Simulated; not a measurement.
Geometry (Å), basis def2-TZVP:
```xyz
6

C     -0.00552     0.00460    -1.17389
C      0.00132    -0.00110     0.28049
N      0.00672    -0.00560     1.42981
H     -0.00548     1.02956    -1.54543
H      0.87818    -0.50723    -1.55560
H     -0.89456    -0.50412    -1.54725
```

Output of a run of the program:

```
Functional definition: HF
these checks for a lower state are left out or cut short: cluster_reference
integrals: 0.06 GiB planned
821 factors; integrals over basis functions are off by at most 3.0e-4 eV
mean field: 0.19 GiB planned
mean field evaluation 1: about -3588.6022 eV, gradient 3.2e1 eV
mean field evaluation 2: about -3588.6033 eV, gradient 3.2e1 eV
mean field evaluation 4: about -3591.2207 eV, gradient 4.4e0 eV
mean field evaluation 8: about -3591.2925 eV, gradient 2.8e-4 eV
mean field -3591.29245575 eV, -131.9775634833 hartree, gradient 7.3e-7 eV, S^2 0.000000; 0 other end points of the search recorded, 0 dependent functions left out
3 core orbitals not correlated
reference -3591.29245575 eV, -131.9775634833 hartree; 8, 8 occupied and 100, 100 virtual orbitals, 821 factors
densities: 0.20 GiB planned
second order -13.74219562 eV of doubles, -0.00000000 eV of singles
the calculation of the forces begins
relax step   1: F+E_penalty+E_count = -3605.03465137 eV  Δ(F+E_penalty+E_count) = +0.000e0 eV  max|allowed force component| = 2.139e0 eV/Å  Δτ_max = 0.0000 Å  (47 SCF iters, accepted)
these checks for a lower state are left out or cut short: starts, cluster_reference, orbital_swaps, neighbouring_geometries, increment
integrals: 0.06 GiB planned
821 factors; integrals over basis functions are off by at most 3.1e-4 eV
mean field: 0.19 GiB planned
mean field evaluation 16: about -3591.2144 eV, gradient 5.8e-3 eV
mean field -3591.21538598 eV, -131.9747312216 hartree, gradient 8.1e-6 eV, S^2 0.000000; 0 other end points of the search recorded, 0 dependent functions left out
3 core orbitals not correlated
reference -3591.21538598 eV, -131.9747312216 hartree; 8, 8 occupied and 100, 100 virtual orbitals, 821 factors
densities: 0.20 GiB planned
second order -13.83935496 eV of doubles, -0.00000000 eV of singles
the calculation of the forces begins
relax step   2: F+E_penalty+E_count = -3605.05474094 eV  Δ(F+E_penalty+E_count) = -2.009e-2 eV  max|allowed force component| = 9.937e-2 eV/Å  Δτ_max = 0.0153 Å  (35 SCF iters, accepted)
these checks for a lower state are left out or cut short: starts, cluster_reference, orbital_swaps, neighbouring_geometries, increment
integrals: 0.06 GiB planned
821 factors; integrals over basis functions are off by at most 3.1e-4 eV
mean field: 0.19 GiB planned
mean field -3591.21075961 eV, -131.9745612055 hartree, gradient 7.4e-7 eV, S^2 0.000000; 0 other end points of the search recorded, 0 dependent functions left out
3 core orbitals not correlated
reference -3591.21075961 eV, -131.9745612055 hartree; 8, 8 occupied and 100, 100 virtual orbitals, 821 factors
densities: 0.20 GiB planned
second order -13.84406318 eV of doubles, -0.00000000 eV of singles
the calculation of the forces begins
relax step   3: F+E_penalty+E_count = -3605.05482279 eV  Δ(F+E_penalty+E_count) = -8.184e-5 eV  max|allowed force component| = 2.680e-2 eV/Å  Δτ_max = 0.0010 Å  (32 SCF iters, accepted)
these checks for a lower state are left out or cut short: starts, cluster_reference, orbital_swaps, neighbouring_geometries, increment
integrals: 0.06 GiB planned
821 factors; integrals over basis functions are off by at most 3.0e-4 eV
mean field: 0.19 GiB planned
mean field evaluation 32: about -3591.2101 eV, gradient 5.5e-2 eV
mean field -3591.21109353 eV, -131.9745734768 hartree, gradient 5.6e-6 eV, S^2 0.000000; 0 other end points of the search recorded, 0 dependent functions left out
3 core orbitals not correlated
reference -3591.21109353 eV, -131.9745734768 hartree; 8, 8 occupied and 100, 100 virtual orbitals, 821 factors
densities: 0.20 GiB planned
second order -13.84372724 eV of doubles, -0.00000000 eV of singles
the calculation of the forces begins
relax step   4: F+E_penalty+E_count = -3605.05482076 eV  Δ(F+E_penalty+E_count) = +2.024e-6 eV  max|allowed force component| = 1.521e-2 eV/Å  Δτ_max = 0.0007 Å  (27 SCF iters, rejected (line search))
these checks for a lower state are left out or cut short: starts, cluster_reference, orbital_swaps, neighbouring_geometries, increment
integrals: 0.06 GiB planned
821 factors; integrals over basis functions are off by at most 3.0e-4 eV
mean field: 0.19 GiB planned
mean field -3591.21098883 eV, -131.9745696292 hartree, gradient 2.8e-6 eV, S^2 0.000000; 0 other end points of the search recorded, 0 dependent functions left out
3 core orbitals not correlated
reference -3591.21098883 eV, -131.9745696292 hartree; 8, 8 occupied and 100, 100 virtual orbitals, 821 factors
densities: 0.20 GiB planned
second order -13.84384114 eV of doubles, -0.00000000 eV of singles
the calculation of the forces begins
relax step   5: F+E_penalty+E_count = -3605.05482997 eV  Δ(F+E_penalty+E_count) = -7.183e-6 eV  max|allowed force component| = 5.389e-3 eV/Å  Δτ_max = 0.0004 Å  (27 SCF iters, accepted)
these checks for a lower state are left out or cut short: starts, cluster_reference, orbital_swaps, neighbouring_geometries, increment
integrals: 0.06 GiB planned
821 factors; integrals over basis functions are off by at most 3.0e-4 eV
mean field: 0.19 GiB planned
mean field -3591.21088448 eV, -131.9745657945 hartree, gradient 2.5e-6 eV, S^2 0.000000; 0 other end points of the search recorded, 0 dependent functions left out
3 core orbitals not correlated
reference -3591.21088448 eV, -131.9745657945 hartree; 8, 8 occupied and 100, 100 virtual orbitals, 821 factors
densities: 0.20 GiB planned
second order -13.84394606 eV of doubles, -0.00000000 eV of singles
the calculation of the forces begins
relax step   6: F+E_penalty+E_count = -3605.05483054 eV  Δ(F+E_penalty+E_count) = -5.737e-7 eV  max|allowed force component| = 1.586e-4 eV/Å  Δτ_max = 0.0001 Å  (25 SCF iters, accepted)
these checks for a lower state are left out or cut short: cluster_reference
integrals: 0.06 GiB planned
821 factors; integrals over basis functions are off by at most 3.0e-4 eV
mean field: 0.19 GiB planned
mean field evaluation 64: about -3591.2109 eV, gradient 2.7e-5 eV
mean field -3591.21088448 eV, -131.9745657945 hartree, gradient 2.5e-6 eV, S^2 0.000000; 1 other end points of the search recorded, 0 dependent functions left out
3 core orbitals not correlated
reference -3591.21088448 eV, -131.9745657945 hartree; 8, 8 occupied and 100, 100 virtual orbitals, 821 factors
densities: 0.20 GiB planned
second order -13.84394606 eV of doubles, -0.00000000 eV of singles
the calculation of the forces begins
Total energy: -3605.05483054 eV, -132.4833214285 hartree
Atom 0 at    -0.005546     0.004620    -1.179319 Å, force     0.000000    -0.000000     0.000092 eV/Å
Atom 1 at     0.001306    -0.001088     0.277726 Å, force     0.000000    -0.000000     0.000022 eV/Å
Atom 2 at     0.006801    -0.005666     1.446160 Å, force    -0.000000     0.000000    -0.000013 eV/Å
Atom 3 at    -0.005488     1.029485    -1.548145 Å, force     0.000000     0.000159    -0.000033 eV/Å
Atom 4 at     0.878087    -0.507173    -1.558321 Å, force     0.000137    -0.000079    -0.000035 eV/Å
Atom 5 at    -0.894496    -0.504070    -1.549972 Å, force    -0.000138    -0.000079    -0.000033 eV/Å
Dipole moment:    -0.003822     0.003184    -0.812708 e Å
Checks for a lower state left out: cluster_reference
```

### Question
Write an input that produces this run.

### Answer
Several could match; the one computed here: 
Input:
```yaml
crystal:
  periodic: [false, false, false]
  atoms:
    - {symbol: C, position_ang: [-0.00552043, 0.00459894, -1.17388509]}
    - {symbol: C, position_ang: [0.00131904, -0.00109886, 0.28048569]}
    - {symbol: N, position_ang: [0.00672398, -0.00560159, 1.42981145]}
    - {symbol: H, position_ang: [-0.00547550, 1.02956237, -1.54542667]}
    - {symbol: H, position_ang: [0.87817519, -0.50722791, -1.55560292]}
    - {symbol: H, position_ang: [-0.89455918, -0.50412383, -1.54725412]}
basis:
  gaussian:
    orbitals: def2-TZVP
magnetization: {spin_polarized: false}
correlation: {method: mp2, electrons: outside_noble_gas}
relax: {f_tol: 0.003, max_steps: 100}
```
